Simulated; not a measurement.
Debugging a single point from an input written key by key of C4H7FO, SMILES CC(C=O)CF (unnamed code through its Python package).

Script `deck_c4h7fo.py`:
```python
"""Run C4H7FO from an input written out key by key."""

import dft as az
import numpy as np

DECK = """
crystal:
  periodic: [false, false, false]
  atoms:
    - { symbol: C, position_ang: [-0.9745, -0.5247, -0.8615] }
    - { symbol: C, position_ang: [0.2517, 0.1971, -0.3206] }
    - { symbol: C, position_ang: [-0.1774, 1.4509, 0.3957] }
    - { symbol: O, position_ang: [0.2388, 2.5658, 0.0935] }
    - { symbol: C, position_ang: [1.0301, -0.6573, 0.6618] }
    - { symbol: F, position_ang: [0.2074, -1.0374, 1.6773] }
    - { symbol: H, position_ang: [-1.6697, -0.7974, -0.0597] }
    - { symbol: H, position_ang: [-1.5213, 0.1149, -1.5631] }
    - { symbol: H, position_ang: [-0.6866, -1.4396, -1.3896] }
    - { symbol: H, position_ang: [0.9039, 0.4825, -1.1538] }
    - { symbol: H, position_ang: [-0.8856, 1.3182, 1.2328] }
    - { symbol: H, position_ang: [1.4143, -1.5641, 0.1851] }
basis:
  gaussian: { orbitals: cc-pVDZ }
correlation:
  method: mp2
output:
  forces: true
"""

session = az.Session.from_yaml(DECK)
summary = session.plan(threads=1).execute().report

print("reference energy %16.6f eV" % summary["reference_energy_ev"])
print("total energy     %16.6f eV" % summary["free_energy_ev"])
print("occupied orbitals outside the frozen core (up, down):", summary["n_occupied"], " frozen:", summary["n_frozen"], " virtual:", summary["n_virtual"])
symbols = ["C", "C", "C", "O", "C", "F", "H", "H", "H", "H", "H", "H"]
print("correlation energy", round(summary["free_energy_ev"] - summary["reference_energy_ev"], 5), "eV")
cluster = summary["correlation"].get("coupled_cluster")
if cluster:
    print("cycles", cluster["cycles"], " T1 diagnostic", round(cluster["t1_diagnostic"], 4), " largest double", round(cluster["largest_double"], 4))

forces = np.array(summary["forces_ev_ang"])
print("largest force", round(float(np.linalg.norm(forces, axis=1).max()), 4), "eV/A, rms", round(float(np.sqrt((forces ** 2).mean())), 4))
charges = summary["charge_distribution"]
dipole = np.array(charges["dipole_moment_e_ang"]) * 4.803205
print("dipole (D): {:.3f} {:.3f} {:.3f}, length {:.3f}".format(*dipole, np.linalg.norm(dipole)))
print("atom  Mulliken   Lowdin")
for symbol, m, l in zip(symbols, charges["mulliken_charges_e"], charges["lowdin_charges_e"]):
    print(f"{symbol:4s} {m:9.3f} {l:8.3f}")
```

```console
$ python deck_c4h7fo.py
reference energy     -8958.341643 eV
total energy         -8982.643138 eV
occupied orbitals outside the frozen core (up, down): [18, 17]  frozen: 6  virtual: [90, 91]
correlation energy -24.3015 eV
largest force 2.0051 eV/A, rms 0.4988
dipole (D): -0.511 -2.215 -1.151, length 2.548
atom  Mulliken   Lowdin
C       -0.051    0.021
C       -0.232   -0.193
C        0.196   -0.156
O       -0.191    0.181
C        0.213   -0.063
F       -0.216    0.158
H        0.058    0.013
H        0.059    0.021
H        0.050    0.019
H        0.048    0.027
H        0.019   -0.012
H        0.046   -0.016
```

No error stopped it. What is wrong with the input all the same?

The fault: an atom is missing. The correction:

```diff
--- before
+++ after
@@ -21,2 +21,3 @@
     - { symbol: H, position_ang: [1.4143, -1.5641, 0.1851] }
+    - { symbol: H, position_ang: [1.8688, -0.1089, 1.1021] }
 basis:
@@ -35,3 +36,3 @@
 print("occupied orbitals outside the frozen core (up, down):", summary["n_occupied"], " frozen:", summary["n_frozen"], " virtual:", summary["n_virtual"])
-symbols = ["C", "C", "C", "O", "C", "F", "H", "H", "H", "H", "H", "H"]
+symbols = ["C", "C", "C", "O", "C", "F", "H", "H", "H", "H", "H", "H", "H"]
 print("correlation energy", round(summary["free_energy_ev"] - summary["reference_energy_ev"], 5), "eV")
```

With that change:

```console
$ python deck_c4h7fo.py
reference energy     -8975.771694 eV
total energy         -9000.811878 eV
occupied orbitals outside the frozen core (up, down): [18, 18]  frozen: 6  virtual: [95, 95]
correlation energy -25.04018 eV
largest force 1.4057 eV/A, rms 0.3715
dipole (D): 0.212 -1.919 -0.893, length 2.128
atom  Mulliken   Lowdin
C       -0.051    0.019
C       -0.251   -0.172
C        0.187   -0.154
O       -0.193    0.180
C        0.272   -0.067
F       -0.253    0.136
H        0.056    0.013
H        0.054    0.019
H        0.048    0.018
H        0.039    0.026
H        0.019   -0.011
H        0.033   -0.004
H        0.040   -0.002
```

What to keep in mind:
- Total energies depend on the basis set; only differences at equal settings carry meaning.
- The geometry is a force-field or estimated start, not a minimum of this method, and the basis set is short of its limit.
- The Löwdin charges here are taken after orthogonalising the functions within each atom; they differ from plain Löwdin charges, and their signs can be unphysical.
- Timing: 9.6 s on 1 thread of Intel(R) Xeon(R) Platinum 8259CL CPU @ 2.50GHz (Skylake/Cascade Lake) (shared host), peak memory 0.35 GiB.

(Lines on the test bed's own set-up are left out of the output.)
